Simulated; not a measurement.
**Worked example: correlation energy of SiO, singlet**

Geometry: a point of a stretch scan, not a stationary point.

```xyz
2

Si    0.0000    0.0000    0.0000
O     0.0000    0.0000    1.8780
```

Basis 6-31G. Correlated methods freeze the noble-gas cores, which leaves 10 electrons in 16 orbitals. Prefix R: restricted or restricted open-shell reference.

Full CI is exact within this basis and frozen core; it isn't the basis-set limit.

Runs differ by some tens of microhartree through their thresholds, so steps under 0.03 kcal/mol mean nothing.

```tsv
level	total energy (hartree)
RHF	-363.635705
RMP2	-363.883680
RCCSD	-363.858654
RCCSD(T)	-363.880324
RCCSDT	-363.879986
RCCSDT(Q)	-363.884169
RCCSDTQ	-363.882657
full CI	-363.882180
```

What is the correlation energy at full CI, and what share of it do RMP2 and RCCSD(T) recover?

E(corr) = -363.882180 − (-363.635705) = -0.246475 hartree = -6.707 eV. RMP2: -0.247975 / -0.246475 = 100.61 %. RCCSD(T): -0.244619 / -0.246475 = 99.25 %.

By how many kcal/mol does RCCSD(T) miss full CI (1 hartree = 627.509 kcal/mol), and which steps make up the rest?

-363.880324 − (-363.882180) = 0.001856 hartree = 1.16 kcal/mol. Steps: RCCSDT − RCCSD(T) = 0.21, RCCSDT(Q) − RCCSDT = -2.62, RCCSDTQ − RCCSDT(Q) = 0.95, full CI − RCCSDTQ = 0.30 kcal/mol. Differences between like states or geometries often cancel part of this.

Timing: 25 timed runs behind this (inputs of 2 atoms) needed 0.18 to 45 s of wall time each (median 0.81 s), on one thread of Arm Neoverse V2. Of these: CCSD(T)/6-31G (2 runs), 0.3 to 1.6 s each; CCSDT(Q)/6-31G (2 runs), 0.63 to 4.5 s each; CCSDTQ/6-31G (2 runs), 4.9 to 45 s each. Each time covers all that its run computed. The hosts were shared with other jobs. The program was a development build.
